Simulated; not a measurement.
A made-up structure of C2H3OS (charge -1), closed shell:

```json
{"atom": "C1", "x (Å)": "-0.1369", "y (Å)": "1.2784", "z (Å)": "-0.4678"}
{"atom": "C2", "x (Å)": "0.1917", "y (Å)": "-0.1314", "z (Å)": "-0.0120"}
{"atom": "S3", "x (Å)": "-0.8966", "y (Å)": "-1.4400", "z (Å)": "0.8823"}
{"atom": "O4", "x (Å)": "0.0615", "y (Å)": "-2.8640", "z (Å)": "1.1309"}
{"atom": "H5", "x (Å)": "0.7013", "y (Å)": "1.9583", "z (Å)": "-1.0246"}
{"atom": "H6", "x (Å)": "-1.2337", "y (Å)": "1.7761", "z (Å)": "-0.2971"}
{"atom": "H7", "x (Å)": "1.3126", "y (Å)": "-0.5775", "z (Å)": "-0.2117"}
```

It is relaxed with PBE-D4/def2-SVPD and then PBE0-D4/def2-TZVPD. Atoms count as bonded within 1.22 times the sum of their covalent radii (H–H: 0.88 Å). The end point is not checked to be a true minimum.

Question: Does its bonding change? (A judgement: the text doesn't fix the answer.)

Answer: By the calculation: No: no bond forms or breaks.

Where it ends: The first stage lowers the energy by 1.49 eV in 6 steps. It ends as C₂H₃OS ([CH2][CH][S][O]), total charge -1:
C1  (-0.122, 1.141, -0.418)
C2  (0.171, -0.117, -0.011)
S3  (-0.800, -1.286, 0.788)
O4  (0.055, -2.557, 1.009)
H5  (0.626, 1.748, -0.915)
H6  (-1.102, 1.586, -0.266)
H7  (1.172, -0.515, -0.189)
(Å)

Labels in which every atom is bracketed show which atoms are joined, not bond orders.

For scale, one of the runs: PBE0-D4/def2-TZVPD relaxation, 187 basis functions, launched by `dft run in.yaml --threads 2 --pin off --events-out ev --progress --plain --max-ram 4352MiB`. The run took about 26 s on 2 CPU threads of an Arm Neoverse V2 (shared host).
